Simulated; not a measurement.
Molecular dynamics of CH5B

input.yaml

```yaml
crystal:
  periodic: [false, false, false]
  atoms:
    - { symbol: B, position_ang: [0.019775, 0.016221, -0.011815] }
    - { symbol: H, position_ang: [0.003216, -0.0413, 1.197898] }
    - { symbol: C, position_ang: [1.36234, 0.077979, -0.78812] }
    - { symbol: H, position_ang: [1.608963, -1.000166, -0.914654] }
    - { symbol: H, position_ang: [1.306476, 0.490508, -1.806381] }
    - { symbol: H, position_ang: [2.210767, 0.511862, -0.238344] }
    - { symbol: H, position_ang: [-1.036937, -0.055204, -0.599384] }
basis:
  gaussian: { orbitals: def2-SVP }
hamiltonian:
  xc: r2scan
  dispersion: d4
md:
  timestep: 1.0
  n_steps: 250
  ensemble: nve
  temperature: 400.0
  initial_velocities: maxwell_boltzmann
  seed: 108743
```

Launched with:

```bash
$ dft run input.yaml --threads 1 --pin off --max-ram 2048MiB --backend cpu --events-out ev --progress --plain --runs-dir out
```

It starts from a relaxed structure.

Output, in part (step lines, the closing report, with atoms numbered from 0):

```
md step     0: t =     0.00 fs  T =   400.0 K  F+E_penalty+E_count = -1791.50936108 eV  E_kin = 0.258520 eV  conserved = -1791.25084108 eV  (22 SCF iters)
[... lines left out ...]
Total energy: -1791.36804117 eV, -65.8315612802 hartree
Atom 0 at     0.010759     0.018804    -0.008883 Å, force     0.065475    -0.071400    -0.176535 eV/Å
Atom 1 at     0.008436    -0.040503     1.214229 Å, force    -0.094808     0.030321    -0.306672 eV/Å
Atom 2 at     1.370915     0.073668    -0.785842 Å, force    -1.099738     0.832652    -1.988851 eV/Å
Atom 3 at     1.612622    -1.003982    -0.875179 Å, force    -0.004988    -0.136323    -0.313182 eV/Å
Atom 4 at     1.304469     0.554586    -1.868568 Å, force     0.163925    -1.142667     1.981143 eV/Å
Atom 5 at     2.208944     0.494563    -0.257961 Å, force     0.615486     0.423057     0.478345 eV/Å
Atom 6 at    -1.047485    -0.075299    -0.631977 Å, force     0.354648     0.064359     0.325752 eV/Å
Dipole moment:     0.141923    -0.022113    -0.065463 e Å
```

The steps, from the saved trajectory:

```tsv
time (fs)	T (K)	potential energy less start (eV)	conserved less start (meV/atom)
0	400	0.000	0.00
8	37	0.251	2.38
16	314	0.057	0.19
24	119	0.198	2.31
32	276	0.085	0.69
40	79	0.223	2.19
48	301	0.067	0.47
56	179	0.151	1.16
64	173	0.157	1.41
72	232	0.118	1.34
80	180	0.152	1.44
88	204	0.134	1.14
96	190	0.147	1.55
104	221	0.123	1.04
112	204	0.133	0.92
120	183	0.151	1.55
128	206	0.136	1.43
136	177	0.153	1.26
144	231	0.116	1.06
152	197	0.140	1.34
160	146	0.177	1.82
168	307	0.064	0.53
176	91	0.213	1.90
184	264	0.094	0.85
192	135	0.189	2.45
200	313	0.058	0.20
208	42	0.247	2.19
216	359	0.029	0.32
224	71	0.231	2.65
232	274	0.086	0.60
240	140	0.180	1.71
248	232	0.116	1.10
```

All steps were run. The conserved energy stayed within 2.7 meV per atom of its start (net change 1.4 meV per atom), so the integration is sound. Over the second half the temperature averaged 0.50 of the 400 K drawn at the start: a run that starts near a minimum puts about half its kinetic energy into the potential. A run of 0.25 ps of so small a system gives no equilibrium averages.

The same pairs are bonded in the first frame and the last. Pairs count as bonded within 1.25 times the sum of covalent radii (0.12 Å more for H–H).

Last frame:

```xyz
7
Properties=species:S:1:pos:R:3
B 0.011 0.019 -0.009
H 0.008 -0.041 1.214
C 1.371 0.074 -0.786
H 1.613 -1.004 -0.875
H 1.304 0.555 -1.869
H 2.209 0.495 -0.258
H -1.048 -0.075 -0.632
```

Run time: 6.4 min on 1 thread of Arm Neoverse V1 (shared host), peak memory 0.095 GiB.
